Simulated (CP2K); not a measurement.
**RM1 run of C4H8NO− (SMILES C=C([O-])CNC)**

Aim: the energy difference between two shapes of C4H8NO− at RM1, from 2 runs. 

Program for the calculation: CP2K 2026.2.

## (1) The structure to begin with

C4H8NO− has 14 atoms, charge -1, and is taken as a singlet. As SMILES, `C=C([O-])CNC`. The shape is that of a GFN2-xTB optimisation. This is one conformer, not always the lowest.

Bond lengths: C1–C2 1.355 Å, C2–O3 1.271 Å, C2–C4 1.557 Å, C4–N5 1.463 Å, N5–C6 1.446 Å, C1–H7 1.080 Å, C1–H8 1.080 Å, C4–H9 1.096 Å, C4–H10 1.107 Å, N5–H11 1.022 Å, C6–H12 1.088 Å, C6–H13 1.094 Å, C6–H14 1.105 Å. Some angles: C1–C2–O3 127.9°, C1–C2–C4 115.3°, O3–C2–C4 116.7°, C2–C4–N5 111.6°, C4–N5–C6 111.8°, C2–C1–H7 121.5°, C2–C1–H8 121.7°, C2–C4–H9 110.4°, C2–C4–H10 108.1°, N5–C4–H9 107.1°.

## (2) Energy and forces at RM1

Input file mol.inp:

```
&GLOBAL
  PROJECT_NAME mol
  RUN_TYPE ENERGY_FORCE
  PRINT_LEVEL MEDIUM
&END

&FORCE_EVAL
  METHOD Quickstep
  &DFT
    CHARGE -1
    ! Quickstep
    &QS
      METHOD RM1
      EPS_DEFAULT 1.0E-10
      &SE
        &COULOMB
          CUTOFF [angstrom] 50
          RC_RANGE [angstrom] 0
        &END
        &EXCHANGE
          CUTOFF [angstrom] 50
          RC_RANGE [angstrom] 0
        &END
      &END
    &END
    &POISSON
      PERIODIC NONE
      POISSON_SOLVER ANALYTIC
    &END
    ! self-consistent field
    &SCF
      SCF_GUESS ATOMIC
      EPS_SCF 1.0E-07
      MAX_SCF 40
      &OT
        MINIMIZER CG
        PRECONDITIONER FULL_ALL
      &END
      &OUTER_SCF
        EPS_SCF 1.0E-07
        MAX_SCF 5
      &END
    &END
    ! extra output
    &PRINT
      &MOMENTS
        PERIODIC F
        REFERENCE COM
        MAX_MOMENT 1
      &END
      &MO_CUBES
        NLUMO 1
        NHOMO -1
        WRITE_CUBE F
      &END
      &HIRSHFELD OFF
      &END
    &END
  &END
  ! structure
  &SUBSYS
    ! vacuum box
    &CELL
      ABC 16 16.8 15.1
      PERIODIC NONE
    &END
    &COORD
      C      8.712040     6.446615     6.742255
      C      8.906540     7.532855     7.528565
      O     10.001340     8.124725     7.786335
      C      7.624910     8.106965     8.200535
      N      6.853420     8.931395     7.270235
      C      7.607020    10.080065     6.819735
      H      9.529340     5.981265     6.210815
      H      7.728270     6.028785     6.585985
      H      6.969390     7.292685     8.530515
      H      7.933780     8.690135     9.089825
      H      5.998660     9.249175     7.732105
      H      8.564990     9.719795     6.451035
      H      7.065810    10.578665     6.010175
      H      7.808680    10.818735     7.616315
    &END
  &END
  ! extra output
  &PRINT
    &FORCES ON
    &END
  &END
&END
```

Started as:

```console
$ OMP_NUM_THREADS=1 cp2k.psmp mol.inp > mol.out
```

Log (excerpt; [...] marks lines left out):

```text
CP2K| version string:                                       CP2K version 2026.2
[...]
 GLOBAL| Method name                                                        CP2K
[...]
 GLOBAL| Run type                                                   ENERGY_FORCE
[...]
                             - Atoms:                                         14
[...]
                             - Spherical basis functions:                     32
[...]
 Number of electrons:                                                         36
[...]
     1 OT CG       0.15E+00    0.0     0.37048374       -33.3419084376 -3.33E+01
[...]
     8 OT CG       0.42E+00    0.0     0.00000005       -41.9312102581 -3.78E-12
  *** SCF run converged in     8 steps ***
  Core-core repulsion energy [eV]:                           3135.26137119538816
  Core Hamiltonian energy [eV]:                             -1850.10046735743776
  Two-electron integral energy [eV]:                        -4852.33432348216684
  Electronic energy [eV]:                                   -4276.26762909852096
  Total energy [eV]:                                        -1141.00625790313302
  Atomic reference energy [eV]:                              1139.48247093651207
  Heat of formation [kcal/mol]:                               -35.13936501347246
[...]
 SE_DIPOLE| Moment [Debye]          4.78283012      -3.77609133      -1.06255402
 SE_DIPOLE| Derivative [a.u.]       0.00000000       0.00000000       0.00000000
 *** WARNING in qs_scf_post_se.F:140 :: Printing of MO cube files not ***
 *** implemented for Semi-Empirical method.                           ***
 ENERGY| Total FORCE_EVAL ( QS ) energy [hartree]            -41.931210258100450
 FORCES| Atomic forces [hartree/bohr]
 FORCES|   Atom     x               y               z               |f|
 FORCES|      1 -6.99350119E-04 -7.42448063E-03 -4.67760107E-03   8.80295150E-03
 FORCES|      2  1.00384009E-02  1.24989106E-02  4.30711966E-03   1.65995041E-02
 FORCES|      3 -1.51156526E-02 -5.77592694E-03 -7.15540781E-04   1.61974160E-02
 FORCES|      4  1.55214052E-02 -1.63357721E-03  1.00879724E-03   1.56397016E-02
 FORCES|      5 -1.32424555E-02 -1.09936621E-02 -5.55575943E-03   1.80856213E-02
 FORCES|      6  1.16297149E-03  7.50524967E-03  2.47102135E-03   7.98669029E-03
 FORCES|      7 -3.29693669E-03 -8.27118409E-04  1.01839187E-03   3.54838533E-03
 FORCES|      8  3.71693219E-03 -1.97660718E-03 -2.83578064E-03   5.07584601E-03
 FORCES|      9 -4.06769250E-03 -6.89646592E-03  6.02478528E-03   1.00202496E-02
 FORCES|     10 -8.39708343E-05 -8.08261990E-04  1.04678855E-02   1.04993793E-02
 FORCES|     11 -6.76999891E-03  1.36781625E-03  2.31276497E-03   7.28372764E-03
 FORCES|     12  1.10525088E-02  3.16310017E-03 -7.89072504E-03   1.39436974E-02
 FORCES|     13 -1.16042053E-03  5.00134673E-03 -4.59076169E-03   6.88731717E-03
[...]
```

It took 1.2 s on 1 thread of Arm Neoverse N1, shared host; peak memory 0.14 GiB.

## (3) The distorted shape at the same level

Input file calc.inp:

```
&GLOBAL
 PROJECT calc
 RUN_TYPE ENERGY_FORCE
 PRINT_LEVEL MEDIUM
&END GLOBAL

&FORCE_EVAL
 METHOD QS
 &DFT
  CHARGE -1
  MULTIPLICITY 1
  &QS
   METHOD RM1
   EPS_DEFAULT 1.0E-10
   &SE
    &COULOMB
     CUTOFF [angstrom] 50
     RC_RANGE [angstrom] 0
    &END COULOMB
    &EXCHANGE
     CUTOFF [angstrom] 50
     RC_RANGE [angstrom] 0
    &END EXCHANGE
   &END SE
  &END QS
  &POISSON
   PERIODIC NONE
   POISSON_SOLVER ANALYTIC
  &END POISSON
  &SCF
   SCF_GUESS ATOMIC
   EPS_SCF 1.0E-07
   MAX_SCF 40
   &OT ON
    MINIMIZER CG
    PRECONDITIONER FULL_ALL
   &END OT
   &OUTER_SCF
    EPS_SCF 1.0E-07
    MAX_SCF 5
   &END OUTER_SCF
  &END SCF
  &PRINT
   &MOMENTS
    PERIODIC F
    REFERENCE COM
    MAX_MOMENT 1
   &END MOMENTS
   &MO_CUBES
    NLUMO 1
    NHOMO -1
    WRITE_CUBE F
   &END MO_CUBES
   &HIRSHFELD OFF
   &END HIRSHFELD
  &END PRINT
 &END DFT
 &SUBSYS
  &CELL
   ABC [angstrom] 16 16.8 15.1
   PERIODIC NONE
  &END CELL
  &COORD
   C      8.731980     6.438184     6.746816
   C      8.925362     7.515312     7.526530
   O      9.990100     8.134524     7.769699
   C      7.631540     8.101327     8.174586
   N      6.812468     8.917600     7.290577
   C      7.616710    10.060160     6.783541
   H      9.536262     5.995274     6.192950
   H      7.694818     6.017846     6.552702
   H      6.958146     7.288806     8.524534
   H      7.947542     8.680007     9.105072
   H      6.009900     9.235704     7.726534
   H      8.560004     9.776682     6.456409
   H      7.048600    10.582435     5.994928
   H      7.818036    10.804727     7.585671
  &END COORD
 &END SUBSYS
 &PRINT
  &FORCES ON
  &END FORCES
 &END PRINT
&END FORCE_EVAL
```

Started as:

```console
$ OMP_NUM_THREADS=1 cp2k.psmp -i calc.inp > calc.out 2>&1
```

Log (excerpt; [...] marks lines left out):

```text
CP2K| version string:                                       CP2K version 2026.2
[...]
 GLOBAL| Method name                                                        CP2K
[...]
 GLOBAL| Run type                                                   ENERGY_FORCE
[...]
                             - Atoms:                                         14
[...]
                             - Spherical basis functions:                     32
[...]
 Number of electrons:                                                         36
[...]
     1 OT CG       0.15E+00    0.0     0.37554677       -33.3025572090 -3.33E+01
[...]
     8 OT CG       0.38E+00    0.0     0.00000004       -41.9227869259 -2.56E-12
  *** SCF run converged in     8 steps ***
  Core-core repulsion energy [eV]:                           3131.23445845050355
  Core Hamiltonian energy [eV]:                             -1849.32491263004476
  Two-electron integral energy [eV]:                        -4845.37318639300429
  Electronic energy [eV]:                                   -4272.01150582654645
  Total energy [eV]:                                        -1140.77704737604358
  Atomic reference energy [eV]:                              1139.48247093651207
  Heat of formation [kcal/mol]:                               -29.85364427116620
[...]
 SE_DIPOLE| Moment [Debye]          4.67003783      -3.83019910      -0.98130941
 SE_DIPOLE| Derivative [a.u.]       0.00000000       0.00000000       0.00000000
 *** WARNING in qs_scf_post_se.F:140 :: Printing of MO cube files not ***
 *** implemented for Semi-Empirical method.                           ***
 ENERGY| Total FORCE_EVAL ( QS ) energy [hartree]            -41.922786925854638
[...]
```

It took 1.2 s on 1 thread of Arm Neoverse N1, shared host; peak memory 0.14 GiB.

## (4) Results

At RM1:

| quantity | value |
| --- | --- |
| first shape: total energy | -41.93121 Eh |
| first shape: heat of formation at this unrelaxed shape | -35.1 kcal/mol |
| first shape: largest force on an atom | 0.930 eV/Å |
| distorted shape: total energy | -41.92279 Eh |
| distorted shape: heat of formation at this unrelaxed shape | -29.9 kcal/mol |
| distorted shape: largest force on an atom | 3.316 eV/Å |
| energy change with the atoms displaced | 0.229 eV |

In words: With the atoms displaced the energy rises by 0.23 eV (22.1 kJ/mol). The first shape isn't relaxed at this level, so the change isn't measured from a minimum. The largest force (first shape) is 0.93 eV/Å: the shape isn't a stationary point for this species at this level. Mulliken charges (first shape) run from -0.64 on C1 to +0.31 on C2. Mulliken charges (distorted shape) run from -0.64 on C1 to +0.33 on C2.
